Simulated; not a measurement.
Species: H5Si2O3, net charge 0, doublet state. SMILES: [SiH2][Si](O)(O)O
Geometry: optimised at B3LYP-D3(BJ)/def2-TZVP.

Wanted: enthalpy of formation at 298 K, in kcal/mol. Conventions: frozen cores in correlated levels; dispersion terms only where a functional's name holds one; 6-31G* and kin with 6d, 5d where marked; open shells spin-unrestricted; spin-orbit terms left out; non-relativistic. CBS(X,Y): correlation extrapolated as X^-3; Hartree-Fock from the larger set. First-principles rows: single points at B3LYP-D3(BJ) geometries, with unscaled harmonic terms from B3LYP/6-31G* at its own minima, enthalpies of formation by atomisation with measured atoms.

| species | coefficient | E at B3LYP/6-31G*, Eh | E at wB97X-V/def2-TZVPD, Eh | H(298 K) - E, kcal/mol |
|---|---|---|---|---|
| O[Si](O)(O)[SiH2] | +1 | -807.74147 | -807.72732 | 42.62 |
| H atom | -5 | -0.50027 | -0.50049 | - |
| O atom | -3 | -75.06062 | -75.06921 | - |
| Si atom | -2 | -289.37173 | -289.31750 | - |

The atoms take no thermal term, since their enthalpies of formation at 0 K are used: the result is the sum of coefficient times E, plus the molecule's thermal term, plus number times (enthalpy of formation minus H(298) - H(0)) over the atoms. Measured values of the atoms (G2/97 table in ASE), kcal/mol:

```json
[
 {"atom": "H", "number": "5", "enthalpy of formation of the gas at 0 K": "51.63", "H(298) - H(0) of the element's standard state": "1.01"},
 {"atom": "O", "number": "3", "enthalpy of formation of the gas at 0 K": "58.99", "H(298) - H(0) of the element's standard state": "1.04"},
 {"atom": "Si", "number": "2", "enthalpy of formation of the gas at 0 K": "106.60", "H(298) - H(0) of the element's standard state": "0.76"}
]
```

Coupled cluster is a level with limits of its own, used here on species with T1 under 0.025 (0.045 for open shells) and stable references: CCSD(T)/CBS(cc-pV(T+d)Z,cc-pV(Q+d)Z). Value to compare with, CCSD(T)/CBS(cc-pV(T+d)Z,cc-pV(Q+d)Z): -191.8 kcal/mol. 1 Eh = 627.5095 kcal/mol.

Question: Work the quantity out at each level, and compare with CCSD(T)/CBS(cc-pV(T+d)Z,cc-pV(Q+d)Z).

Answer: 
- B3LYP/6-31G*: the sum of coefficient times E is -1.31480 Eh, or -825.05 kcal/mol; the thermal terms add 42.62; the atoms' measured terms add 638.63. Result: -143.8 kcal/mol. Its difference against CCSD(T)/CBS(cc-pV(T+d)Z,cc-pV(Q+d)Z) is 48.0 kcal/mol.
- wB97X-V/def2-TZVPD: the sum of coefficient times E is -1.38224 Eh, or -867.37 kcal/mol; the thermal terms add 42.62; the atoms' measured terms add 638.63. Result: -186.1 kcal/mol. Its difference against CCSD(T)/CBS(cc-pV(T+d)Z,cc-pV(Q+d)Z) is 5.7 kcal/mol.
